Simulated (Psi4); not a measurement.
# C2H5NO (N-methylformamide) at r2SCAN/cc-pVDZ

Aim: the energy change on altering one bond length of C2H5NO (N-methylformamide) at r2SCAN/cc-pVDZ, from 2 runs. Input form: a Python script.

The calculation is run with Psi4 1.11.

4 further runs of the same task are left out: 2 that didn't finish, 2 set aside as unsound or not needed.

### 1 The structure to begin with

The species is C2H5NO (9 atoms), meant as a singlet with charge 0. As SMILES, `CNC=O`. The coordinates come from a PBE0-D4/def2-TZVP relaxation. This is one conformer, not always the lowest.

Bond lengths: C1–N2 1.441 Å, N2–C3 1.351 Å, C3–O4 1.209 Å, C1–H5 1.093 Å, C1–H6 1.093 Å, C1–H7 1.089 Å, N2–H8 1.005 Å, C3–H9 1.106 Å. Some angles: C1–N2–C3 122.9°, N2–C3–O4 125.5°, C1–N2–H8 119.4°, C3–N2–H8 117.6°, N2–C1–H5 111.3°, N2–C1–H6 111.3°, N2–C1–H7 107.5°, N2–C3–H9 112.0°, O4–C3–H9 122.5°, H5–C1–H6 108.9°.

### 2 Energy and forces at r2SCAN/cc-pVDZ

c2h5no.xyz

```xyz
9
C2H5NO
C     -0.320000     0.595900    -0.882400
N     -0.338700    -0.404500     0.154300
C      0.657300    -0.546900     1.055200
O      1.660900     0.125800     1.103700
H     -0.361800     0.139400    -1.874400
H     -1.155500     1.292800    -0.777800
H      0.613100     1.148900    -0.787900
H     -1.123200    -1.028900     0.223800
H      0.456500    -1.368700     1.768300
```

c2h5no.py

```python
import psi4

psi4.set_memory('1600 MB')
psi4.set_num_threads(1)
psi4.core.set_output_file('c2h5no.out', False)

with open('c2h5no.xyz') as f:
    atoms = ''.join(f.readlines()[2:])
m = psi4.geometry('0 1\n' + atoms + 'symmetry c1\nno_reorient\nno_com')

options = {'reference': 'rks', 'puream': True, 'e_convergence': 1e-09, 'd_convergence': 1e-08, 'scf_type': 'pk', 'dft_radial_points': 99, 'dft_spherical_points': 590}
psi4.set_options(options)

e, wfn = psi4.gradient('r2scan/cc-pVDZ', return_wfn=True)
psi4.oeprop(wfn, 'LOWDIN_CHARGES', 'WIBERG_LOWDIN_INDICES', 'DIPOLE', title='R2SCAN')
print('gradient / Eh bohr^-1')
print(e.np.round(6))
print(f'energy = {wfn.energy():.10f} Eh')
```

Command:

```
$ python c2h5no.py
```

c2h5no.out:

```text
[...]
  Running in c1 symmetry.
[...]
  Nuclear repulsion =  122.004319125453534
[...]
  Multiplicity = 1
[...]
  Nalpha       = 16
  Nbeta        = 16
[...]
    Number of basis functions: 81
[...]
   @RKS iter   1:  -208.80835881718571   -1.50364e-01   9.68814e-03 ADIIS/DIIS
[...]
   @RKS iter  12:  -209.09850464183287   -4.94538e-12   2.85911e-09 DIIS
[...]
    Orbital Energies [Eh]
    ---------------------
    Doubly Occupied:
       1A    -18.924982     2A    -14.204233     3A    -10.134048
       4A    -10.080850     5A     -0.996153     6A     -0.892540
       7A     -0.685298     8A     -0.559637     9A     -0.509060
      10A     -0.423933    11A     -0.421019    12A     -0.373882
      13A     -0.355601    14A     -0.347734    15A     -0.225939
      16A     -0.213439
[...]
  @RKS Final Energy:  -209.09850464183287
   => Energetics <=
    Nuclear Repulsion Energy =            122.0043191254535344
    One-Electron Energy =                -525.1780270777785518
    Two-Electron Energy =                 222.2253048776604487
    DFT Exchange-Correlation Energy =     -28.1501015671683135
    Empirical Dispersion Energy =           0.0000000000000000
    VV10 Nonlocal Energy =                  0.0000000000000000
    Total Energy =                       -209.0985046418328750
[...]
  -Total Gradient:
     Atom            X                  Y                   Z
    ------   -----------------  -----------------  -----------------
       1        0.000552395537     0.000735300173    -0.000386278579
       2        0.003429241560    -0.000973104792     0.003695303006
       3        0.002269858024     0.004804439142    -0.003375143166
       4       -0.015437290443    -0.011099386302     0.000076529079
       5        0.000438987141     0.002339161400     0.005969900405
       6        0.004895332855    -0.004142940104    -0.000182062375
       7       -0.005567754675    -0.002578828409    -0.001369598323
       8        0.006385175458     0.004531288979    -0.000004762107
       9        0.003091191132     0.006422005190    -0.004421113563
[...]
 Multipole Moments:
 ------------------------------------------------------------------------------------
     Multipole            Electronic (a.u.)      Nuclear  (a.u.)        Total (a.u.)
 ------------------------------------------------------------------------------------
 L = 1.  Multiply by 2.5417464519 to convert [e a0] to [Debye]
 Dipole X            :        -22.7971757           21.4846743           -1.3125014
 Dipole Y            :          2.1027987           -2.5465949           -0.4437962
 Dipole Z            :        -18.4702697           17.9495636           -0.5207061
 Magnitude           :                                                    1.4801182
[...]
```

On the terminal:

```text
gradient / Eh bohr^-1
[[ 5.5200e-04  7.3500e-04 -3.8600e-04]
 [ 3.4290e-03 -9.7300e-04  3.6950e-03]
 [ 2.2700e-03  4.8040e-03 -3.3750e-03]
 [-1.5437e-02 -1.1099e-02  7.7000e-05]
 [ 4.3900e-04  2.3390e-03  5.9700e-03]
 [ 4.8950e-03 -4.1430e-03 -1.8200e-04]
 [-5.5680e-03 -2.5790e-03 -1.3700e-03]
 [ 6.3850e-03  4.5310e-03 -5.0000e-06]
 [ 3.0910e-03  6.4220e-03 -4.4210e-03]]
energy = -209.0985046418 Eh
```

Wall time 47 s (1 thread of Intel Xeon Platinum 8488C (Sapphire Rapids), shared host); peak memory 1 GiB.

### 3 The distorted shape

c2h5no.xyz

```xyz
9
C2H5NO
C     -1.116768     0.709815    -1.603091
N     -1.135468    -0.290585    -0.566391
C      0.657300    -0.546900     1.055200
O      1.660900     0.125800     1.103700
H     -1.158568     0.253315    -2.595091
H     -1.952268     1.406715    -1.498491
H     -0.183668     1.262815    -1.508591
H     -1.919968    -0.914985    -0.496891
H      0.456500    -1.368700     1.768300
```

c2h5no.py

```python
import psi4

psi4.set_memory('1600 MB')
psi4.set_num_threads(1)
psi4.core.set_output_file('run.log', False)

with open('c2h5no.xyz') as f:
    atoms = ''.join(f.readlines()[2:])
m = psi4.geometry('0 1\n' + atoms + 'symmetry c1')

psi4.set_options({
    'basis': 'cc-pVDZ',
    'puream': True,
    'e_convergence': 1e-09,
    'd_convergence': 1e-08,
    'scf_type': 'pk',
    'dft_radial_points': 99,
    'dft_spherical_points': 590,
})

e, wfn = psi4.gradient("r2scan", return_wfn=True)
psi4.oeprop(wfn, "WIBERG_LOWDIN_INDICES", "LOWDIN_CHARGES", "DIPOLE")
print('gradient / Eh bohr^-1')
print(e.np.round(6))
print(f'energy = {wfn.energy():.10f} Eh')
```

Command:

```
$ python c2h5no.py
```

run.log:

```text
[...]
  Running in c1 symmetry.
[...]
  Nuclear repulsion =  102.447569516575271
[...]
  Multiplicity = 1
[...]
  Nalpha       = 16
  Nbeta        = 16
[...]
    Number of basis functions: 81
[...]
   @RKS iter   1:  -208.41795545493366   -3.69831e-01   1.14856e-02 DIIS/ADIIS
[...]
   @RKS iter  14:  -208.92414746469521   -4.83169e-12   4.40940e-09 DIIS
[...]
    Orbital Energies [Eh]
    ---------------------
    Doubly Occupied:
       1A    -19.048417     2A    -14.140503     3A    -10.203947
       4A    -10.052325     5A     -1.069539     6A     -0.785168
       7A     -0.602061     8A     -0.589415     9A     -0.465115
      10A     -0.410543    11A     -0.405654    12A     -0.389447
      13A     -0.369393    14A     -0.350202    15A     -0.232867
      16A     -0.145366
[...]
  @RKS Final Energy:  -208.92414746469521
   => Energetics <=
    Nuclear Repulsion Energy =            102.4475695165752711
    One-Electron Energy =                -486.0684023533528375
    Two-Electron Energy =                 202.5609066755861249
    DFT Exchange-Correlation Energy =     -27.8642213035037507
    Empirical Dispersion Energy =           0.0000000000000000
    VV10 Nonlocal Energy =                  0.0000000000000000
    Total Energy =                       -208.9241474646952099
[...]
  -Total Gradient:
     Atom            X                  Y                   Z
    ------   -----------------  -----------------  -----------------
       1       -0.003465846765     0.020185341661    -0.024768514990
       2       -0.049821830299    -0.006753183600    -0.029238253114
       3       -0.023128659237    -0.038565745329     0.022632839166
       4        0.057705703860     0.027211992447     0.015024240585
       5       -0.001761195278     0.001918835683     0.012819627109
       6        0.007096261151    -0.011014065180     0.000821337599
       7       -0.006709339606    -0.007557806927     0.003198500043
       8        0.005557020370     0.010234254872    -0.007015908816
       9        0.014605201930     0.004459993192     0.006457077481
[...]
 Multipole Moments:
 ------------------------------------------------------------------------------------
     Multipole            Electronic (a.u.)      Nuclear  (a.u.)        Total (a.u.)
 ------------------------------------------------------------------------------------
 L = 1.  Multiply by 2.5417464519 to convert [e a0] to [Debye]
 Dipole X            :          4.3324067           -4.4775383           -0.1451317
 Dipole Y            :         -1.1077387            0.5575737           -0.5501650
 Dipole Z            :          4.4248670           -3.9563481            0.4685190
 Magnitude           :                                                    0.7370582
[...]
```

The script printed:

```text
gradient / Eh bohr^-1
[[-0.003466  0.020185 -0.024769]
 [-0.049822 -0.006753 -0.029238]
 [-0.023129 -0.038566  0.022633]
 [ 0.057706  0.027212  0.015024]
 [-0.001761  0.001919  0.01282 ]
 [ 0.007096 -0.011014  0.000821]
 [-0.006709 -0.007558  0.003199]
 [ 0.005557  0.010234 -0.007016]
 [ 0.014605  0.00446   0.006457]]
energy = -208.9241474647 Eh
```

Run time: 47 s. Hardware: 1 thread of Intel Xeon Platinum 8488C (Sapphire Rapids), shared host; peak memory 1.1 GiB.

### 4 Outcome

At r2SCAN/cc-pVDZ:

| quantity | value |
| --- | --- |
| first shape: total energy | -209.09850 Eh |
| first shape: dipole moment | 3.76 D |
| first shape: HOMO energy | -5.81 eV |
| first shape: LUMO energy | 0.27 eV |
| first shape: HOMO–LUMO gap | 6.08 eV |
| first shape: largest force on an atom | 0.978 eV/Å |
| distorted shape: total energy | -208.92415 Eh |
| distorted shape: dipole moment | 1.87 D |
| distorted shape: HOMO energy | -3.96 eV |
| distorted shape: LUMO energy | -3.28 eV |
| distorted shape: HOMO–LUMO gap | 0.68 eV |
| distorted shape: largest force on an atom | 3.370 eV/Å |
| energy change with the N2–C3 bond stretched from 1.351 to 2.431 Å | 4.745 eV |

One bond (distorted shape) is far stretched, which a spin-restricted single reference describes badly; a broken-symmetry solution may lie lower. With the N2–C3 bond stretched from 1.351 to 2.431 Å the energy rises by 4.74 eV (458 kJ/mol). The first shape isn't relaxed at this level, so the change isn't measured from a minimum. A restricted reference can't describe the breaking bond well at this length. The largest force (first shape) is 0.98 eV/Å: the shape isn't a stationary point for this species at this level.
